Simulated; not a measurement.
Molecule: sum formula HBOCl, net charge 0, doublet state. It need not be the lowest isomer of its formula. 
Coordinates optimised at B3LYP-D3(BJ)/def2-TZVP:
SMILES: O[B]Cl
```xyz
4

B     -0.1620     0.5726     0.5773
Cl     0.8603    -0.4802    -0.3990
O     -1.4866     0.6527     0.5051
H     -1.9222     0.0783    -0.1443
```
Charge 0, spin multiplicity 2.


Property: enthalpy of formation at 298 K (from the atomisation energy, B3LYP-D3(BJ)/def2-TZVP harmonic zero-point and thermal terms from the program, and the atoms' enthalpies of formation in the G2/97 table, which holds older values for B and Si; no spin-orbit terms, and no core term in the frozen-core levels), in kcal/mol. Valence correlation only, unless marked. UHF or UKS for open shells. No spin-orbit coupling. Non-relativistic. The coupled-cluster limit lacks core correlation, which all-electron functionals hold. Basis-set limits of correlation are two-point, X^-3; Hartree-Fock from the larger set (for Q and 5 zeta extrapolated as (X+1)exp(-9√X)).

```tsv
level	program	enthalpy of formation at 298 K (kcal/mol)
HF/cc-pV(D+d)Z	unnamed code	44.9
HF/cc-pV(5+d)Z	unnamed code	37.0
```

Question: What does CCSD(T)/CBS(cc-pV(Q+d)Z,cc-pV(5+d)Z) give?

Answer: -53.1 kcal/mol
